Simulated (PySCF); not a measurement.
# CH4FO−, an ion with solvent molecules: interaction energy, part 4 of 4

PySCF 2.14.0. Atoms count from 0, parts from 1. The steps go on from the part before.

### 10 Coupled-cluster interaction energy: CCSD(T) and MP2, 2.58 Å

Job settings and geometry (Å):

```
{"job": {"kind": "intercc", "basis": "aug-cc-pVDZ", "basis_mid": "aug-cc-pVTZ", "basis_large": "aug-cc-pVQZ"}, "charge": -1, "multiplicity": 1, "parts": [{"atoms": "0-0", "charge": -1, "multiplicity": 1}, {"atoms": "1-6", "charge": 0, "multiplicity": 1}]}
F     -0.407090    -0.229767     0.861346
C     -4.006223     0.602075    -1.252498
O     -3.929729    -0.233211    -0.163469
H     -3.011874     0.847527    -1.662981
H     -4.498620     1.571970    -1.024599
H     -4.591960     0.153041    -2.079240
H     -2.892114    -0.252817     0.175884
```

With the program's defaults for keys left out, this is: CCSD(T)/aug-cc-pVDZ and MP2/aug-cc-pVTZ, aug-cc-pVQZ counterpoise interaction energy, frozen core, gas phase.

Standard output:

```text
part 1, own basis, geometry of the cluster: E = -99.4507998838 (as before)

part 2, own basis, geometry of the cluster: E = -115.0700910127 (as before)

part 1, own basis, relaxed alone: E = -99.4507998838 (as before)

part 2, own basis, relaxed alone: E = -115.0922550876 (as before)

cluster
final grid: 5744 points
cycle   1  E = -214.5445949683  dE = -5.262e-03  |g| = 3.358e-02  |ddm| = 3.057e-01
cycle   2  E = -214.5451236560  dE = -5.287e-04  |g| = 1.458e-02  |ddm| = 8.881e-02
cycle   3  E = -214.5452161829  dE = -9.253e-05  |g| = 7.824e-03  |ddm| = 3.056e-02
cycle   4  E = -214.5452477286  dE = -3.155e-05  |g| = 2.103e-03  |ddm| = 2.122e-02
cycle   5  E = -214.5452503375  dE = -2.609e-06  |g| = 6.126e-04  |ddm| = 5.615e-03
cycle   6  E = -214.5452505784  dE = -2.409e-07  |g| = 2.857e-04  |ddm| = 2.218e-03
cycle   7  E = -214.5452506040  dE = -2.557e-08  |g| = 7.260e-05  |ddm| = 5.842e-04
cycle   8  E = -214.5452506072  dE = -3.201e-09  |g| = 2.410e-05  |ddm| = 2.319e-04
cycle   9  E = -214.5452506075  dE = -3.099e-10  |g| = 5.782e-06  |ddm| = 6.983e-05
converged SCF energy = -214.5452506075

part 1 in the basis of the cluster
final grid: 5744 points
cycle   1  E = -99.4508388515  dE = -3.674e-05  |g| = 1.194e-03  |ddm| = 1.486e-01
cycle   2  E = -99.4508394715  dE = -6.200e-07  |g| = 1.788e-04  |ddm| = 1.775e-02
cycle   3  E = -99.4508395001  dE = -2.861e-08  |g| = 4.606e-05  |ddm| = 3.529e-03
cycle   4  E = -99.4508395012  dE = -1.140e-09  |g| = 2.295e-05  |ddm| = 3.849e-04
cycle   5  E = -99.4508395015  dE = -2.865e-10  |g| = 4.190e-06  |ddm| = 2.185e-04
converged SCF energy = -99.4508395015

part 2 in the basis of the cluster
final grid: 5744 points
cycle   1  E = -115.0701023019  dE = -1.097e-05  |g| = 6.295e-04  |ddm| = 1.622e-01
cycle   2  E = -115.0701024661  dE = -1.642e-07  |g| = 8.671e-05  |ddm| = 1.905e-02
cycle   3  E = -115.0701024697  dE = -3.589e-09  |g| = 5.574e-06  |ddm| = 2.795e-03
cycle   4  E = -115.0701024697  dE = -1.447e-11  |g| = 2.694e-06  |ddm| = 6.491e-05
converged SCF energy = -115.0701024697

Interaction energy (kcal/mol)
  counterpoise      -15.551
  uncorrected       -15.820
  dispersion part     0.000
  deformation        10.541
  binding            -5.010

Decomposition of the uncorrected value (kcal/mol)
  electrostatic     -12.468
  Pauli               0.897
  orbital            -3.714
  dispersion          0.000
  correlation        -0.535

Charge of each part in the cluster: -0.987 -0.013
part 1, own basis, geometry of the cluster: E = -99.4574528722 (as before)

part 2, own basis, geometry of the cluster: E = -115.0774064520 (as before)

part 1, own basis, relaxed alone: E = -99.4574528722 (as before)

part 2, own basis, relaxed alone: E = -115.0997625886 (as before)

cluster
final grid: 5744 points
cycle   1  E = -214.5585329945  dE = -5.210e-03  |g| = 3.371e-02  |ddm| = 2.914e-01
cycle   2  E = -214.5590625047  dE = -5.295e-04  |g| = 1.481e-02  |ddm| = 7.902e-02
cycle   3  E = -214.5591554092  dE = -9.290e-05  |g| = 7.855e-03  |ddm| = 2.779e-02
cycle   4  E = -214.5591873889  dE = -3.198e-05  |g| = 2.154e-03  |ddm| = 1.981e-02
cycle   5  E = -214.5591900062  dE = -2.617e-06  |g| = 6.203e-04  |ddm| = 5.738e-03
cycle   6  E = -214.5591902577  dE = -2.515e-07  |g| = 2.886e-04  |ddm| = 2.834e-03
cycle   7  E = -214.5591902835  dE = -2.580e-08  |g| = 7.415e-05  |ddm| = 7.217e-04
cycle   8  E = -214.5591902868  dE = -3.297e-09  |g| = 2.434e-05  |ddm| = 2.928e-04
cycle   9  E = -214.5591902871  dE = -3.137e-10  |g| = 6.024e-06  |ddm| = 7.189e-05
converged SCF energy = -214.5591902871

part 1 in the basis of the cluster
final grid: 5744 points
cycle   1  E = -99.4574688162  dE = -1.344e-05  |g| = 7.129e-04  |ddm| = 1.272e-01
cycle   2  E = -99.4574690702  dE = -2.540e-07  |g| = 1.108e-04  |ddm| = 1.689e-02
cycle   3  E = -99.4574690833  dE = -1.306e-08  |g| = 3.611e-05  |ddm| = 3.725e-03
cycle   4  E = -99.4574690838  dE = -5.199e-10  |g| = 1.322e-05  |ddm| = 3.617e-04
converged SCF energy = -99.4574690838

part 2 in the basis of the cluster
final grid: 5744 points
cycle   1  E = -115.0774105547  dE = -3.783e-06  |g| = 3.280e-04  |ddm| = 1.176e-01
cycle   2  E = -115.0774105937  dE = -3.897e-08  |g| = 3.741e-05  |ddm| = 1.187e-02
cycle   3  E = -115.0774105943  dE = -6.501e-10  |g| = 2.106e-06  |ddm| = 1.535e-03
converged SCF energy = -115.0774105943

Interaction energy (kcal/mol)
  counterpoise      -15.603
  uncorrected       -15.753
  dispersion part     0.000
  deformation        10.797
  binding            -4.805

Decomposition of the uncorrected value (kcal/mol)
  electrostatic     -12.470
  Pauli               0.886
  orbital            -3.682
  dispersion          0.000
  correlation        -0.487

Charge of each part in the cluster: -0.987 -0.013
part 1 in the basis of the cluster: E(HF) = -99.428332760  E2 = -0.238047633  E(CCSD corr) = -0.234807448  (T) = -0.006090727
part 2 in the basis of the cluster: E(HF) = -115.039890357  E2 = -0.365568255  E(CCSD corr) = -0.388747955  (T) = -0.010946271
cluster: E(HF) = -214.492525183  E2 = -0.603873396  E(CCSD corr) = -0.623443156  (T) = -0.017274694

Counterpoise interaction energy (kcal/mol)
  hf_small                 -15.250
  mp2_small                -15.411
  ccsd_small               -15.179
  ccsdt_small              -15.329
  hf_large                 -15.255
  mp2_large                -15.603
  hf_middle                -15.254
  mp2_middle               -15.551
  scs_mp2_large            -15.277
  mp2_limit                -15.640
  ccsdt_less_mp2             0.083
  ccsdt_limit_estimate     -15.557
  bsse_mp2_large             0.150
```

It took 3.5 min on 1 thread of Arm Neoverse N1, shared host; peak memory 1.4 GiB.

Contacts at this geometry (a selection, picked against the atoms' radii; other short pairs can be missing):

```
  atoms  distance (Å)  kind (by distance and angle)  angle (°)
F0···H6          2.58                 hydrogen bond        177
```

Differences are taken before rounding.

```csv
method,interaction energy (kcal/mol),"from CCSD(T), limit estimate (kcal/mol)"
HF/aug-cc-pVDZ,-15.25,+0.31
MP2/aug-cc-pVDZ,-15.41,+0.15
CCSD/aug-cc-pVDZ,-15.18,+0.38
CCSD(T)/aug-cc-pVDZ,-15.33,+0.23
HF/aug-cc-pVQZ,-15.26,+0.30
MP2/aug-cc-pVQZ,-15.60,-0.05
SCS-MP2/aug-cc-pVQZ,-15.28,+0.28
"MP2, extrapolated",-15.64,-0.08
"CCSD(T), limit estimate",-15.56,0
```

These energies keep the parts at their geometry in the cluster; deforming them to it costs 10.80 kcal/mol (MP2).

### 11 The curve

Counterpoise interaction energies (kcal/mol):

| F0···H6 (Å) | HF | MP2 limit | CCSD(T) estimate | time |
| --- | --- | --- | --- | --- |
| 1.16 | -36.13 | -37.52 | -37.33 | 3.4 min |
| 1.23 | -37.57 | -39.24 | -39.05 | 3.5 min |
| 1.29 | -37.95 | -39.80 | -39.63 | 3.6 min |
| 1.35 | -37.63 | -39.58 | -39.42 | 3.5 min |
| 1.42 | -36.82 | -38.80 | -38.67 | 3.7 min |
| 1.61 | -32.96 | -34.77 | -34.70 | 3.4 min |
| 1.93 | -25.68 | -26.91 | -26.88 | 3.5 min |
| 2.58 | -15.26 | -15.64 | -15.56 | 3.5 min |

### 12 Summary of results

This closing draws on all 4 parts.

```
                            quantity                  value
                         point group                     C1
rotational constants (main isotopes)  36.35, 5.50, 4.92 GHz
          CCSD(T) estimate at 1.16 Å        -37.33 kcal/mol
          CCSD(T) estimate at 1.23 Å        -39.05 kcal/mol
          CCSD(T) estimate at 1.29 Å        -39.63 kcal/mol
          CCSD(T) estimate at 1.35 Å        -39.42 kcal/mol
          CCSD(T) estimate at 1.42 Å        -38.67 kcal/mol
          CCSD(T) estimate at 1.61 Å        -34.70 kcal/mol
          CCSD(T) estimate at 1.93 Å        -26.88 kcal/mol
          CCSD(T) estimate at 2.58 Å        -15.56 kcal/mol
```

**Reading.** The start of the PBE0/def2-TZVPD relaxation was shaken at random by about 0.01 Å, so part of the energy gained, and of the first lengths quoted, undoes that. Along the rigid scan the CCSD(T) estimate is lowest at 1.29 Å (-39.63 kcal/mol), where MP2 at the limit misses it by -0.18 and Hartree-Fock by +1.67.
